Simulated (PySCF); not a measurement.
Compound: 4-methyl-1-pentene, C6H12.
Structure used (PBE0-D3(BJ)/def2-SVP), in Å, numbered top down from 1:
```xyz
18
C6H12 angstrom
C     -2.7575   -0.3153    0.1808
C     -1.7095    0.4921    0.3505
C     -0.5052    0.5578   -0.5328
C      0.8198    0.2896    0.1966
C      0.8555   -1.1095    0.7999
C      2.0028    0.5204   -0.7346
H     -2.8045   -1.0167   -0.6588
H     -3.6071   -0.3054    0.8691
H     -1.7056    1.1762    1.2102
H     -0.6147   -0.1544   -1.3698
H     -0.4532    1.5651   -0.9857
H      0.8927    1.0201    1.0250
H      1.7997   -1.2883    1.3365
H      0.7701   -1.8751    0.0103
H      0.0251   -1.2691    1.5038
H      1.9988    1.5408   -1.1493
H      2.9602    0.3729   -0.2113
H      1.9762   -0.1840   -1.5828
```

Computed with PySCF 2.14.0, PBE0-D3(BJ)/def2-SVP geometry optimisation, gas phase.

Masses are those of the commonest isotopes; rigid-rotor values at the optimised geometry. The values belong to one conformer with, in the numbering `[CH2:1]=[CH:2][CH2:3][CH:4]([CH3:5])[CH3:6]`, C1–C2–C3–C4 -122°, C2–C3–C4–C5 62°.

(1) Give the principal moments of inertia and the rotational constants in cm⁻¹.

(2) Classify the top.

(3) Is it planar, by Δ = Ic − Ia − Ib?

(4) Which types of transition are allowed, and where do some lines up to J = 4 fall?

Answers

(1) Ia = 73.94, Ib = 256.75, Ic = 298.05 u·Å²; 505379 MHz·u·Å²/I gives 6835, 1968 and 1696 MHz, that is A = 0.22799, B = 0.06566, C = 0.05656 cm⁻¹.

(2) An asymmetric top: κ = (2 × 1968 − 6835 − 1696)/(6835 − 1696) = -0.89.

(3) Not planar: Δ = Ic − Ia − Ib = -32.64 u·Å². For a rigid frame Δ = −2 Σ m c², so Σ m c² = 16.32 u·Å² lies off the ab plane: 11.23 from hydrogen and 5.09 from heavier atoms. The atom farthest from that plane is 1.51 Å away.

(4) The dipole components are |μa| = 0.32 D, |μb| = 0.09 D, |μc| = 0.14 D. The squared components, which scale the intensities, stand as 1.00 : 0.09 : 0.20 (a : b : c). Some lines, for components of 0.1 D or more:

```
type  branch         J(Ka,Kc)    MHz  lower level (cm⁻¹)
   a       Q  3(1,2) ← 3(1,3)   1636               0.873
   a       Q  4(1,3) ← 4(1,4)   2726               1.343
   c       Q  4(1,4) ← 4(0,4)   3777               1.217
   c       Q  2(1,2) ← 2(0,2)   4605               0.366
   a       R  2(1,2) ← 1(1,1)   7055               0.285
   a       R  2(1,1) ← 1(1,0)   7601               0.294
   c       R  1(1,0) ← 0(0,0)   8803               0.000
   a       R  3(0,3) ← 2(0,2)  10947               0.366
   a       R  3(2,1) ← 2(2,0)  11036               1.035
   a       R  3(1,2) ← 2(1,1)  11394               0.547
   a       R  4(1,4) ← 3(1,3)  14089               0.873
   a       R  4(0,4) ← 3(0,3)  14545               0.731
   a       R  4(2,3) ← 3(2,2)  14647               1.401
   a       R  4(3,2) ← 3(3,1)  14677               2.235
   a       R  4(3,1) ← 3(3,0)  14679               2.235
   a       R  4(1,3) ← 3(1,2)  15178               0.927
   c       R  3(1,2) ← 2(0,2)  16817               0.366
   c       Q  3(3,1) ← 3(2,1)  24966               1.403
   c       R  3(2,1) ← 2(1,1)  25647               0.547
   c       R  3(2,2) ← 2(1,2)  26410               0.520
   c       R  3(3,0) ← 2(2,0)  36003               1.035
   c       R  4(4,1) ← 3(3,1)  49678               2.235
```

No frequency check. Zero-point vibration and centrifugal distortion are left out. A rigid rotor knows nothing of internal rotation, which can split or shift real lines.

Cost: the PBE0-D3(BJ)/def2-SVP geometry optimisation behind this (18 atoms in its input) needed 63 s (wall time) on one thread of Arm Neoverse V1, with a peak memory of 0.66 GiB. The host was shared with other jobs, which can slow a run.
